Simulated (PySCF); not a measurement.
PySCF input for formic acid cation (CH2O2), SMILES O=CO (connectivity only; charge and spin as stated), charge +1, multiplicity 2, PBE/def2-TZVPD. Coordinates come from a B3LYP-D3(BJ)/def2-TZVP optimisation. The multiplicity is an assumed one; other spin states were not compared. The values are those of a single conformer.

```python
import numpy as np
from pyscf import gto, scf, dft, lo
from pyscf.data import radii
from pyscf.prop.polarizability import uks as pol

mol = gto.M(
    atom='''
    O     0.08209369    1.09025846    0.00000000
    C    -0.39659018   -0.08622602    0.00000000
    O     0.26925303   -1.14432661    0.00000000
    H     1.06322701    1.15858263    0.00000000
    H    -1.49445964   -0.20868134    0.00000000
    ''',
    basis='def2-TZVPD',
    charge=1,
    spin=1,
    max_memory=1600,
    verbose=4,
)
mf = dft.UKS(mol, xc='pbe').density_fit(auxbasis='def2-universal-jkfit')
mf.grids.level = 3
mf.conv_tol = 1e-10
mf.max_cycle = 100
mf.kernel()
fine, coarse = mf.grids, dft.Grids(mol).set(level=1).build(with_non0tab=True)
for _ in range(3):  # follow internal instabilities
    mf.grids = coarse
    mo, _, stable, _ = mf.stability(return_status=True, nroots=4)
    mf.grids = fine
    if stable:
        break
    mf.kernel(mf.make_rdm1(mo, mf.mo_occ))
mf.analyze()

# [left out here: the lines that compute and print the populations, bond orders and multipoles]
```

Output:

```
[...]
spin_pop of  0 O 5s        0.00002
spin_pop of  0 O 6s        0.00007
spin_pop of  0 O 2px       0.00149
spin_pop of  0 O 2py       0.07171
spin_pop of  0 O 2pz      -0.00853
spin_pop of  0 O 3px       0.00000
spin_pop of  0 O 3py       0.00017
spin_pop of  0 O 3pz      -0.00006
spin_pop of  0 O 4px       0.00002
spin_pop of  0 O 4py      -0.00001
spin_pop of  0 O 4pz      -0.00001
spin_pop of  0 O 5px       0.00002
spin_pop of  0 O 5py       0.00008
spin_pop of  0 O 5pz      -0.00000
spin_pop of  0 O 3dxy      0.00000
spin_pop of  0 O 3dyz      0.00004
spin_pop of  0 O 3dz^2     0.00006
spin_pop of  0 O 3dxz     -0.00001
spin_pop of  0 O 3dx2-y2    0.00017
spin_pop of  0 O 4dxy      0.00000
spin_pop of  0 O 4dyz      0.00000
spin_pop of  0 O 4dz^2    -0.00002
spin_pop of  0 O 4dxz     -0.00001
spin_pop of  0 O 4dx2-y2   -0.00001
spin_pop of  0 O 5dxy      0.00001
spin_pop of  0 O 5dyz      0.00000
spin_pop of  0 O 5dz^2    -0.00001
spin_pop of  0 O 5dxz     -0.00000
spin_pop of  0 O 5dx2-y2    0.00000
spin_pop of  0 O 4f-3      0.00000
spin_pop of  0 O 4f-2     -0.00000
spin_pop of  0 O 4f-1      0.00002
spin_pop of  0 O 4f+0      0.00001
spin_pop of  0 O 4f+1      0.00001
spin_pop of  0 O 4f+2      0.00000
spin_pop of  0 O 4f+3      0.00003
spin_pop of  1 C 1s        0.00000
spin_pop of  1 C 2s       -0.00141
spin_pop of  1 C 3s       -0.00000
spin_pop of  1 C 4s        0.00011
spin_pop of  1 C 5s        0.00002
spin_pop of  1 C 6s        0.00000
spin_pop of  1 C 2px      -0.00358
spin_pop of  1 C 2py      -0.01101
spin_pop of  1 C 2pz      -0.02303
spin_pop of  1 C 3px       0.00039
spin_pop of  1 C 3py      -0.00013
spin_pop of  1 C 3pz       0.00011
spin_pop of  1 C 4px       0.00010
spin_pop of  1 C 4py       0.00036
spin_pop of  1 C 4pz       0.00001
spin_pop of  1 C 3dxy      0.00022
spin_pop of  1 C 3dyz     -0.00028
spin_pop of  1 C 3dz^2     0.00008
spin_pop of  1 C 3dxz     -0.00008
spin_pop of  1 C 3dx2-y2    0.00090
spin_pop of  1 C 4dxy      0.00009
spin_pop of  1 C 4dyz      0.00006
spin_pop of  1 C 4dz^2     0.00001
spin_pop of  1 C 4dxz      0.00001
spin_pop of  1 C 4dx2-y2    0.00056
spin_pop of  1 C 5dxy      0.00009
spin_pop of  1 C 5dyz      0.00005
spin_pop of  1 C 5dz^2     0.00005
spin_pop of  1 C 5dxz      0.00002
spin_pop of  1 C 5dx2-y2    0.00022
spin_pop of  1 C 4f-3      0.00010
spin_pop of  1 C 4f-2      0.00000
spin_pop of  1 C 4f-1      0.00004
spin_pop of  1 C 4f+0      0.00002
spin_pop of  1 C 4f+1      0.00002
spin_pop of  1 C 4f+2     -0.00000
spin_pop of  1 C 4f+3      0.00004
spin_pop of  2 O 1s       -0.00001
spin_pop of  2 O 2s        0.01084
spin_pop of  2 O 3s       -0.00021
spin_pop of  2 O 4s        0.00000
spin_pop of  2 O 5s        0.00002
spin_pop of  2 O 6s        0.00000
spin_pop of  2 O 2px       0.62578
spin_pop of  2 O 2py       0.22361
spin_pop of  2 O 2pz       0.03132
spin_pop of  2 O 3px       0.00111
spin_pop of  2 O 3py       0.00057
spin_pop of  2 O 3pz       0.00040
spin_pop of  2 O 4px       0.00000
spin_pop of  2 O 4py       0.00006
spin_pop of  2 O 4pz      -0.00003
spin_pop of  2 O 5px      -0.00000
spin_pop of  2 O 5py       0.00001
spin_pop of  2 O 5pz      -0.00001
spin_pop of  2 O 3dxy      0.00064
spin_pop of  2 O 3dyz      0.00005
spin_pop of  2 O 3dz^2     0.00011
spin_pop of  2 O 3dxz      0.00002
spin_pop of  2 O 3dx2-y2    0.00129
spin_pop of  2 O 4dxy      0.00017
spin_pop of  2 O 4dyz      0.00001
spin_pop of  2 O 4dz^2    -0.00003
spin_pop of  2 O 4dxz      0.00000
spin_pop of  2 O 4dx2-y2    0.00024
spin_pop of  2 O 5dxy      0.00002
spin_pop of  2 O 5dyz     -0.00002
spin_pop of  2 O 5dz^2    -0.00000
spin_pop of  2 O 5dxz     -0.00001
spin_pop of  2 O 5dx2-y2    0.00001
spin_pop of  2 O 4f-3     -0.00002
spin_pop of  2 O 4f-2     -0.00006
spin_pop of  2 O 4f-1      0.00003
spin_pop of  2 O 4f+0      0.00006
spin_pop of  2 O 4f+1      0.00004
spin_pop of  2 O 4f+2     -0.00002
spin_pop of  2 O 4f+3     -0.00015
spin_pop of  3 H 1s        0.00089
spin_pop of  3 H 2s       -0.00002
spin_pop of  3 H 3s        0.00001
spin_pop of  3 H 2px      -0.00001
spin_pop of  3 H 2py      -0.00001
spin_pop of  3 H 2pz      -0.00003
spin_pop of  3 H 3px      -0.00000
spin_pop of  3 H 3py       0.00011
spin_pop of  3 H 3pz      -0.00000
spin_pop of  4 H 1s        0.07343
spin_pop of  4 H 2s        0.00036
spin_pop of  4 H 3s        0.00011
spin_pop of  4 H 2px       0.00018
spin_pop of  4 H 2py       0.00008
spin_pop of  4 H 2pz      -0.00002
spin_pop of  4 H 3px      -0.00002
spin_pop of  4 H 3py       0.00004
spin_pop of  4 H 3pz       0.00001
 ** Mulliken Spin Density (per atom)  **
spin density of  0 O =      0.06487
spin density of  1 C =     -0.03582
spin density of  2 O =      0.89586
spin density of  3 H =      0.00093
spin density of  4 H =      0.07416
 ** Mulliken pop alpha/beta on meta-lowdin orthogonal AOs **
 ** Mulliken pop       alpha | beta **
pop of  0 O 1s        0.99996 | 0.99996
pop of  0 O 2s        0.78804 | 0.78839
pop of  0 O 3s        0.00155 | 0.00159
pop of  0 O 4s        0.00053 | 0.00054
pop of  0 O 5s        0.00052 | 0.00051
pop of  0 O 6s        0.00030 | 0.00023
pop of  0 O 2px       0.74068 | 0.73920
pop of  0 O 2py       0.77203 | 0.70032
pop of  0 O 2pz       0.81901 | 0.82754
pop of  0 O 3px       0.00392 | 0.00391
pop of  0 O 3py       0.00231 | 0.00214
pop of  0 O 3pz       0.00155 | 0.00161
pop of  0 O 4px       0.00050 | 0.00048
pop of  0 O 4py       0.00033 | 0.00034
pop of  0 O 4pz       0.00022 | 0.00023
pop of  0 O 5px       0.00023 | 0.00021
pop of  0 O 5py       0.00030 | 0.00022
pop of  0 O 5pz       0.00004 | 0.00004
pop of  0 O 3dxy      0.00176 | 0.00176
pop of  0 O 3dyz      0.00164 | 0.00160
pop of  0 O 3dz^2     0.00210 | 0.00204
pop of  0 O 3dxz      0.00019 | 0.00020
pop of  0 O 3dx2-y2    0.00304 | 0.00287
pop of  0 O 4dxy      0.00045 | 0.00045
pop of  0 O 4dyz      0.00008 | 0.00008
pop of  0 O 4dz^2     0.00040 | 0.00042
pop of  0 O 4dxz      0.00015 | 0.00016
pop of  0 O 4dx2-y2    0.00046 | 0.00046
pop of  0 O 5dxy      0.00022 | 0.00021
pop of  0 O 5dyz      0.00013 | 0.00013
pop of  0 O 5dz^2     0.00012 | 0.00012
pop of  0 O 5dxz      0.00011 | 0.00011
pop of  0 O 5dx2-y2    0.00034 | 0.00034
pop of  0 O 4f-3      0.00008 | 0.00008
pop of  0 O 4f-2      0.00005 | 0.00005
pop of  0 O 4f-1      0.00012 | 0.00010
pop of  0 O 4f+0      0.00010 | 0.00009
pop of  0 O 4f+1      0.00017 | 0.00016
pop of  0 O 4f+2      0.00001 | 0.00000
pop of  0 O 4f+3      0.00031 | 0.00028
pop of  1 C 1s        0.99993 | 0.99993
pop of  1 C 2s        0.45657 | 0.45798
pop of  1 C 3s        0.00454 | 0.00454
pop of  1 C 4s        0.00112 | 0.00101
pop of  1 C 5s        0.00035 | 0.00033
pop of  1 C 6s        0.00006 | 0.00005
pop of  1 C 2px       0.51972 | 0.52330
pop of  1 C 2py       0.38043 | 0.39144
pop of  1 C 2pz       0.35116 | 0.37419
pop of  1 C 3px       0.00496 | 0.00457
pop of  1 C 3py       0.00640 | 0.00653
pop of  1 C 3pz       0.00337 | 0.00327
pop of  1 C 4px       0.00095 | 0.00085
pop of  1 C 4py       0.00170 | 0.00134
pop of  1 C 4pz       0.00020 | 0.00020
pop of  1 C 3dxy      0.00171 | 0.00148
pop of  1 C 3dyz      0.00226 | 0.00254
pop of  1 C 3dz^2     0.00112 | 0.00104
pop of  1 C 3dxz      0.00056 | 0.00064
pop of  1 C 3dx2-y2    0.00191 | 0.00101
pop of  1 C 4dxy      0.00048 | 0.00039
pop of  1 C 4dyz      0.00031 | 0.00026
pop of  1 C 4dz^2     0.00006 | 0.00005
pop of  1 C 4dxz      0.00011 | 0.00009
pop of  1 C 4dx2-y2    0.00083 | 0.00027
pop of  1 C 5dxy      0.00069 | 0.00060
pop of  1 C 5dyz      0.00027 | 0.00021
pop of  1 C 5dz^2     0.00033 | 0.00028
pop of  1 C 5dxz      0.00017 | 0.00015
pop of  1 C 5dx2-y2    0.00036 | 0.00014
pop of  1 C 4f-3      0.00024 | 0.00013
pop of  1 C 4f-2      0.00004 | 0.00004
pop of  1 C 4f-1      0.00042 | 0.00038
pop of  1 C 4f+0      0.00035 | 0.00034
pop of  1 C 4f+1      0.00054 | 0.00052
pop of  1 C 4f+2      0.00003 | 0.00003
pop of  1 C 4f+3      0.00077 | 0.00073
pop of  2 O 1s        0.99996 | 0.99997
pop of  2 O 2s        0.87696 | 0.86612
pop of  2 O 3s        0.00254 | 0.00276
pop of  2 O 4s        0.00014 | 0.00014
pop of  2 O 5s        0.00049 | 0.00047
pop of  2 O 6s        0.00035 | 0.00035
pop of  2 O 2px       0.89647 | 0.27069
pop of  2 O 2py       0.79867 | 0.57506
pop of  2 O 2pz       0.81090 | 0.77958
pop of  2 O 3px       0.00355 | 0.00244
pop of  2 O 3py       0.00224 | 0.00167
pop of  2 O 3pz       0.00267 | 0.00227
pop of  2 O 4px       0.00026 | 0.00026
pop of  2 O 4py       0.00033 | 0.00028
pop of  2 O 4pz       0.00008 | 0.00011
pop of  2 O 5px       0.00023 | 0.00023
pop of  2 O 5py       0.00033 | 0.00032
pop of  2 O 5pz       0.00002 | 0.00003
pop of  2 O 3dxy      0.00380 | 0.00316
pop of  2 O 3dyz      0.00155 | 0.00149
pop of  2 O 3dz^2     0.00151 | 0.00140
pop of  2 O 3dxz      0.00058 | 0.00057
pop of  2 O 3dx2-y2    0.00250 | 0.00121
pop of  2 O 4dxy      0.00065 | 0.00048
pop of  2 O 4dyz      0.00006 | 0.00004
pop of  2 O 4dz^2     0.00032 | 0.00035
pop of  2 O 4dxz      0.00009 | 0.00009
pop of  2 O 4dx2-y2    0.00052 | 0.00028
pop of  2 O 5dxy      0.00008 | 0.00006
pop of  2 O 5dyz      0.00007 | 0.00009
pop of  2 O 5dz^2     0.00007 | 0.00007
pop of  2 O 5dxz      0.00007 | 0.00007
pop of  2 O 5dx2-y2    0.00016 | 0.00015
pop of  2 O 4f-3      0.00002 | 0.00003
pop of  2 O 4f-2      0.00002 | 0.00008
pop of  2 O 4f-1      0.00012 | 0.00009
pop of  2 O 4f+0      0.00008 | 0.00003
pop of  2 O 4f+1      0.00007 | 0.00003
pop of  2 O 4f+2      0.00001 | 0.00002
pop of  2 O 4f+3      0.00012 | 0.00027
pop of  3 H 1s        0.27809 | 0.27720
pop of  3 H 2s        0.00414 | 0.00417
pop of  3 H 3s        0.00363 | 0.00362
pop of  3 H 2px       0.00078 | 0.00079
pop of  3 H 2py       0.00104 | 0.00105
pop of  3 H 2pz       0.00023 | 0.00026
pop of  3 H 3px       0.00029 | 0.00029
pop of  3 H 3py       0.00104 | 0.00094
pop of  3 H 3pz       0.00062 | 0.00062
pop of  4 H 1s        0.40022 | 0.32680
pop of  4 H 2s        0.00534 | 0.00498
pop of  4 H 3s        0.00263 | 0.00252
pop of  4 H 2px       0.00098 | 0.00081
pop of  4 H 2py       0.00083 | 0.00075
pop of  4 H 2pz       0.00019 | 0.00020
pop of  4 H 3px       0.00050 | 0.00052
pop of  4 H 3py       0.00102 | 0.00099
pop of  4 H 3pz       0.00067 | 0.00066
In total            12.00000 | 11.00000
 [note: PySCF takes these on meta-Lowdin orbitals]
 ** Mulliken atomic charges   ( Nelec_alpha | Nelec_beta ) **
charge of  0O =     -0.22324  (     4.14406      4.07919 )
charge of  1C =      0.47412  (     2.74503      2.78085 )
charge of  2O =      0.07852  (     4.40867      3.51281 )
charge of  3H =      0.42122  (     0.28986      0.28893 )
charge of  4H =      0.24938  (     0.41239      0.33823 )

WARN: System has nonzero charge 1; the dipole moment is origin-dependent.
Location of origin: [0. 0. 0.]

Dipole moment(X, Y, Z, Debye): -0.17422,  0.59468,  0.00000
Mulliken charges [-0.1333  0.3361  0.0843  0.3796  0.3332] spin [ 0.0737 -0.0435  0.8959  0.006   0.0679]
lowdin charges [ 0.3093 -0.1708  0.4313  0.2053  0.2249] spin [0.0647 0.1014 0.784  0.0032 0.0468]
meta_lowdin charges [-0.2232  0.4741  0.0785  0.4212  0.2494] spin [ 0.0649 -0.0358  0.8959  0.0009  0.0742]
bond order O1-C2: Mayer 1.442, Wiberg (Lowdin) 2.250
bond order O1-O3: Mayer 0.149, Wiberg (Lowdin) 0.542
bond order C2-O3: Mayer 1.518, Wiberg (Lowdin) 2.466
bond order O1-H4: Mayer 0.802, Wiberg (Lowdin) 0.972
bond order C2-H4: Mayer 0.038, Wiberg (Lowdin) 0.192
bond order O1-H5: Mayer 0.021, Wiberg (Lowdin) 0.178
bond order C2-H5: Mayer 0.809, Wiberg (Lowdin) 0.697
bond order O3-H5: Mayer 0.051, Wiberg (Lowdin) 0.224
dipole / D [-0.1742  0.5947  0.    ] traceless quadrupole (Buckingham) / D A [[ 5.0212  4.8707  0.    ]
 [ 4.8707 -0.671  -0.    ]
 [ 0.     -0.     -4.3502]]
ESP charges [-0.2591  0.3889  0.0791  0.5083  0.2828]
Isotropic polarizability 18.1610540293
Polarizability anisotropy 10.2724169158
```

Self-consistency was reached.

Cost: very roughly 100 core-seconds.
